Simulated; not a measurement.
System: fcc Pb. Method: PBE (plane waves, PAW).

A relaxed, unreconstructed slab of the (310) face has 20 atoms, two equal faces of 40.196 Å² each and an energy of -238126.5796 eV. A bulk cell of 10 atoms with the same orientation and in-plane k mesh has -119064.1475 eV. Energies are extrapolated to zero smearing.

Settings: plane-wave cutoff 500 eV, 12×8×1 k mesh (along the axes of the cell as run), Fermi–Dirac smearing 0.1 eV, scalar-relativistic PAW data made under PBE.

Worked out: γ = (E_slab − N E_bulk per atom)/2A = [-238126.5796 − 20 × (-119064.1475/10)]/(2 × 40.196) = 0.0213 eV/Å². With 16.022 J/m² per eV/Å² this is 0.34 J/m², or 0.86 eV per surface cell and face.

The program is a code for electronic structure.
